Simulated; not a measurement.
# C2FO with multiplicity 2: molecular dynamics

The plan is to follow the molecule's vibrations and see whether its bonds hold. The start is relaxed first. Runs: 400 steps of 1 fs under a Langevin thermostat at 400 K; 400 steps of 1 fs under a Nosé-Hoover thermostat, set from 200 K to 600 K by a schedule. SMILES of the start: [O]C#CF.

Method: UKS CAM-B3LYP-D4/STO-3G.

## 1. The starting structure

Bond lengths: O1–C2 1.172 Å, C2–C3 1.280 Å, C3–F4 1.299 Å. Angles: O1–C2–C3 157.4°, C2–C3–F4 138.5°.

As a file:

```xyz
4

O     1.0113   -0.7453    1.2648
C     0.2898   -0.3278    0.4408
C    -0.1470    0.4855   -0.4455
F    -1.1541    0.5876   -1.2601
```

## 2. Relaxing the start

input.yaml reads:

```yaml
crystal:
  periodic: [false, false, false]
  atoms:
    - { symbol: O, position_ang: [1.0113, -0.74526, 1.26482] }
    - { symbol: C, position_ang: [0.28977, -0.32781, 0.44082] }
    - { symbol: C, position_ang: [-0.14701, 0.48551, -0.44553] }
    - { symbol: F, position_ang: [-1.15406, 0.58756, -1.26011] }
magnetization:
  spin_polarized: true
  initial_magnetization: 1
basis:
  gaussian: { orbitals: STO-3G }
hamiltonian:
  xc: cam_b3lyp
  dispersion: d4
relax:
  f_tol: 0.02
  max_steps: 40
output:
  orbitals: {}
```

On the command line:

```sh
$ dft run input.yaml --threads 1 --pin off --max-ram 2048MiB --backend cpu --events-out ev --progress --plain --runs-dir out
```

The log of the run, shortened:

```text
Warning: RAYON_NUM_THREADS=1 ignored (pool sized by the plan → 1); use --threads N
[...]
Functional definition: CAM-B3LYP
[...]
300 factors; integrals over basis functions are off by at most 4.6e-6 eV
106 factors; integrals over basis functions are off by at most 3.9e-7 eV
[...]
mean field -6736.71261081 eV, -247.5696221395 hartree, gradient 3.2e-6 eV, S^2 0.764814; 2 other end points of the search recorded, 0 dependent functions left out
[...]
reference -6736.71265441 eV, -247.5696237418 hartree; 15, 14 occupied and 5, 6 virtual orbitals, 300 factors
relax step   1: F+E_penalty+E_count = -6736.75226578 eV  Δ(F+E_penalty+E_count) = +0.000e0 eV  max|allowed force component| = 5.068e0 eV/Å  Δτ_max = 0.0000 Å  (73 SCF iters, accepted)
[...]
relax step   6: F+E_penalty+E_count = -6737.08876368 eV  Δ(F+E_penalty+E_count) = -1.303e-3 eV  max|allowed force component| = 2.551e-2 eV/Å  Δτ_max = 0.0036 Å  (45 SCF iters, accepted)
[...]
relax step   7: F+E_penalty+E_count = -6737.08877362 eV  Δ(F+E_penalty+E_count) = -9.947e-6 eV  max|allowed force component| = 1.287e-3 eV/Å  Δτ_max = 0.0008 Å  (31 SCF iters, accepted)
300 factors; integrals over basis functions are off by at most 5.2e-6 eV
106 factors; integrals over basis functions are off by at most 4.1e-7 eV
[...]
mean field -6737.04939071 eV, -247.5819985725 hartree, gradient 1.6e-5 eV, S^2 0.770650; 5 other end points of the search recorded, 0 dependent functions left out
[...]
reference -6737.04943456 eV, -247.5820001839 hartree; 15, 14 occupied and 5, 6 virtual orbitals, 300 factors
Total energy: -6737.08881747 eV, -247.5834474793 hartree
Atom 0 at     1.032259    -0.775954     1.301100 Å, force     0.000190    -0.000339     0.000437 eV/Å
Atom 1 at     0.267547    -0.346871     0.438402 Å, force     0.001100    -0.000614     0.001149 eV/Å
Atom 2 at    -0.110559     0.567327    -0.475392 Å, force    -0.001287     0.000359    -0.001205 eV/Å
Atom 3 at    -1.189246     0.555498    -1.264110 Å, force    -0.000003     0.000594    -0.000381 eV/Å
Dipole moment:    -0.175579    -0.047927    -0.096449 e Å
```

Wall time 9.4 s (1 thread of Arm Neoverse V2, shared host); peak memory 0.11 GiB.

Step by step:

```tsv
step	energy from step 1 (eV)	largest force component (eV/Å)
1	0.0000	5.0682
2	-0.2993	0.6509
3	-0.3094	0.4412
4	-0.3286	0.6131
5	-0.3352	0.2826
6	-0.3365	0.0255
7	-0.3365	0.0013
```

Step 1 is the start.

After: Bond lengths: O1–C2 1.230 Å, C2–C3 1.347 Å, C3–F4 1.336 Å. Angles: O1–C2–C3 152.5°, C2–C3–F4 128.4°.

## 3. Run 1

400 steps of 1 fs under a Langevin thermostat at 400 K, from the relaxed start.

input.yaml reads:

```yaml
crystal:
  periodic: [false, false, false]
  atoms:
    - { symbol: O, position_ang: [1.032259, -0.775954, 1.3011] }
    - { symbol: C, position_ang: [0.267547, -0.346871, 0.438402] }
    - { symbol: C, position_ang: [-0.110559, 0.567327, -0.475392] }
    - { symbol: F, position_ang: [-1.189246, 0.555498, -1.26411] }
magnetization:
  spin_polarized: true
  initial_magnetization: 1
basis:
  gaussian: { orbitals: STO-3G }
hamiltonian:
  xc: cam_b3lyp
  dispersion: d4
md:
  timestep: 1.0
  n_steps: 400
  ensemble: nvt_langevin
  temperature: 400.0
  initial_velocities: maxwell_boltzmann
  seed: 865235
  friction: 0.001
```

On the command line:

```sh
$ dft run input.yaml --threads 1 --pin off --max-ram 2048MiB --backend cpu --events-out ev --progress --plain --runs-dir out
```

The log of the run, shortened:

```text
Warning: RAYON_NUM_THREADS=1 ignored (pool sized by the plan → 1); use --threads N
[...]
[... 1 set-up line as earlier in the session ...]
[...]
300 factors; integrals over basis functions are off by at most 5.2e-6 eV
106 factors; integrals over basis functions are off by at most 4.1e-7 eV
[...]
mean field -6737.04939049 eV, -247.5819985645 hartree, gradient 3.8e-5 eV, S^2 0.770650; 4 other end points of the search recorded, 0 dependent functions left out
[...]
reference -6737.04943433 eV, -247.5820001754 hartree; 15, 14 occupied and 5, 6 virtual orbitals, 300 factors
md step     0: t =     0.00 fs  T =   300.0 K  F+E_penalty+E_count = -6737.08877341 eV  E_kin = 0.155112 eV  (63 SCF iters)
[...]
md step    25: t =    25.00 fs  T =   143.9 K  F+E_penalty+E_count = -6737.00896395 eV  E_kin = 0.074391 eV  (46 SCF iters)
[...]
md step    50: t =    50.00 fs  T =   245.8 K  F+E_penalty+E_count = -6737.04228197 eV  E_kin = 0.127109 eV  (44 SCF iters)
[...]
md step    75: t =    75.00 fs  T =   185.7 K  F+E_penalty+E_count = -6737.02450426 eV  E_kin = 0.095998 eV  (44 SCF iters)
[...]
md step    98: t =    98.00 fs  T =   269.6 K  F+E_penalty+E_count = -6737.04646921 eV  E_kin = 0.139384 eV  (43 SCF iters)
md step    99: t =    99.00 fs  T =   290.8 K  F+E_penalty+E_count = -6737.05202105 eV  E_kin = 0.150375 eV  (44 SCF iters)
```

## 4. More of the same log: dynamics from the start

The log, continued, shortened:

```text
md step   100: t =   100.00 fs  T =   287.0 K  F+E_penalty+E_count = -6737.05498768 eV  E_kin = 0.148378 eV  (44 SCF iters)
[...]
md step   132: t =   132.00 fs  T =   169.6 K  F+E_penalty+E_count = -6737.03618430 eV  E_kin = 0.087705 eV  (43 SCF iters)
[...]
md step   164: t =   164.00 fs  T =   181.0 K  F+E_penalty+E_count = -6737.02631693 eV  E_kin = 0.093563 eV  (46 SCF iters)
[...]
md step   196: t =   196.00 fs  T =   107.1 K  F+E_penalty+E_count = -6736.98226540 eV  E_kin = 0.055381 eV  (45 SCF iters)
[...]
md step   227: t =   227.00 fs  T =   249.7 K  F+E_penalty+E_count = -6737.07890401 eV  E_kin = 0.129086 eV  (45 SCF iters)
md step   228: t =   228.00 fs  T =   232.1 K  F+E_penalty+E_count = -6737.06946330 eV  E_kin = 0.120010 eV  (45 SCF iters)
```

## 5. The log goes on: dynamics from the start

The log, continued, shortened:

```text
md step   229: t =   229.00 fs  T =   212.4 K  F+E_penalty+E_count = -6737.05849737 eV  E_kin = 0.109809 eV  (45 SCF iters)
[...]
md step   255: t =   255.00 fs  T =   105.5 K  F+E_penalty+E_count = -6737.02971620 eV  E_kin = 0.054533 eV  (46 SCF iters)
[...]
md step   281: t =   281.00 fs  T =   115.4 K  F+E_penalty+E_count = -6737.05133328 eV  E_kin = 0.059653 eV  (66 SCF iters)
[...]
md step   307: t =   307.00 fs  T =   114.8 K  F+E_penalty+E_count = -6737.04650033 eV  E_kin = 0.059358 eV  (43 SCF iters)
[...]
md step   398: t =   398.00 fs  T =   183.3 K  F+E_penalty+E_count = -6737.05831039 eV  E_kin = 0.094754 eV  (45 SCF iters)
md step   399: t =   399.00 fs  T =   175.8 K  F+E_penalty+E_count = -6737.05475581 eV  E_kin = 0.090873 eV  (45 SCF iters)
[...]
md step   400: t =   400.00 fs  T =   169.7 K  F+E_penalty+E_count = -6737.05339590 eV  E_kin = 0.087717 eV  (65 SCF iters)
Total energy: -6737.05343967 eV, -247.5821473689 hartree
Atom 0 at     0.981460    -0.735010     0.780001 Å, force    -0.621648     0.273602    -0.230911 eV/Å
Atom 1 at    -0.044254    -0.168144     0.378966 Å, force     0.793289    -0.376640     0.290796 eV/Å
Atom 2 at    -1.262956    -0.152173    -0.186973 Å, force     1.092875    -1.371198     0.361772 eV/Å
Atom 3 at    -2.018924     0.883056    -0.429799 Å, force    -1.264516     1.474236    -0.421657 eV/Å
Dipole moment:    -0.100069     0.193906    -0.024013 e Å
```

It took 6.8 min on 1 thread of Arm Neoverse V2, shared host; peak memory 0.089 GiB.

## 6. What the atoms did

One step in 29; energies are changes from step 0:

```tsv
time (fs)	T (K)	potential energy change (meV/atom)
0.0	300	0.0
29.0	152	18.4
58.0	194	16.9
87.0	122	24.7
116.0	278	4.2
145.0	161	15.7
174.0	244	7.5
203.0	174	18.1
232.0	192	9.8
261.0	114	13.6
290.0	133	6.3
319.0	117	9.5
348.0	97	13.7
377.0	107	19.4
400.0	170	8.8
```

time (fs), T (K) and a bar:
```
      0.0        300 ##############################
     17.0        154 ############
     35.0        184 ################
     52.0        268 ##########################
     70.0        143 ###########
     87.0        122 ########
    104.0        260 #########################
    122.0        142 ###########
    139.0        163 #############
    157.0        213 ###################
    174.0        244 #######################
    191.0        174 ###############
    209.0        181 ################
    226.0        274 ###########################
    243.0        149 ############
    261.0        114 #######
    278.0        129 #########
    296.0        125 #########
    313.0         54 
    330.0        154 ############
    348.0         97 #####
    365.0         96 #####
    383.0        162 #############
    400.0        170 ##############
```

## 7. Positions and forces

Positions (Å) and forces (eV/Å):

```xyz
4
time_fs=50.0 T=246 dE=0.0465
O     1.128   -0.760    1.235   -0.014    0.241    0.018
C     0.356   -0.311    0.390   -0.329   -0.131   -0.384
C    -0.418    0.609   -0.218   -0.755   -0.282   -1.053
F    -1.232    0.436   -1.312    1.098    0.171    1.418
4
time_fs=100.0 T=287 dE=0.0338
O     1.185   -0.639    1.110   -0.226   -0.068   -0.106
C     0.301   -0.328    0.314    0.718   -0.052    0.628
C    -0.714    0.481   -0.078    0.116   -0.091    0.068
F    -1.248    0.427   -1.293   -0.608    0.211   -0.590
4
time_fs=150.0 T=228 dE=0.0398
O     1.153   -0.571    1.060    0.813   -0.203    0.222
C     0.381   -0.184    0.189   -0.222   -0.039    0.213
C    -0.884    0.144   -0.106   -0.881    0.367   -0.752
F    -1.437    0.538   -1.262    0.290   -0.125    0.317
4
time_fs=200.0 T=134 dE=0.0944
O     1.216   -0.574    0.846   -0.680    0.165   -0.086
C     0.221   -0.155    0.257    0.172   -0.200   -0.018
C    -1.119   -0.085   -0.066    0.312    0.899   -1.296
F    -1.517    0.630   -1.176    0.196   -0.864    1.399
4
time_fs=250.0 T=109 dE=0.0627
O     1.126   -0.625    0.890   -0.830    0.254   -0.678
C     0.180   -0.183    0.196    0.734    0.007    0.539
C    -1.064   -0.095   -0.218    0.676   -1.187    1.024
F    -1.775    0.714   -0.961   -0.581    0.926   -0.886
4
time_fs=300.0 T=164 dE=0.0106
O     1.121   -0.632    0.797   -0.036    0.013    0.104
C     0.103   -0.139    0.315    0.539   -0.140    0.085
C    -1.137   -0.211   -0.190   -0.456    0.352   -0.301
F    -1.817    0.786   -0.778   -0.047   -0.225    0.112
4
time_fs=350.0 T=145 dE=0.0361
O     1.057   -0.674    0.796    0.248    0.116    0.020
C     0.102   -0.089    0.300   -0.746   -0.322   -0.175
C    -1.168   -0.197   -0.236   -0.143    1.000   -0.097
F    -1.952    0.849   -0.600    0.641   -0.794    0.253
4
time_fs=400.0 T=170 dE=0.0354
O     0.982   -0.735    0.780   -0.622    0.274   -0.231
C    -0.044   -0.168    0.379    0.793   -0.377    0.291
C    -1.263   -0.152   -0.187    1.093   -1.371    0.362
F    -2.019    0.883   -0.430   -1.264    1.474   -0.422
```

On run 1: Against a set 400 K the second half averages 143 K with a spread of 41 K. The bonding pattern survives the run.

(Continued in part 2 of 2.)
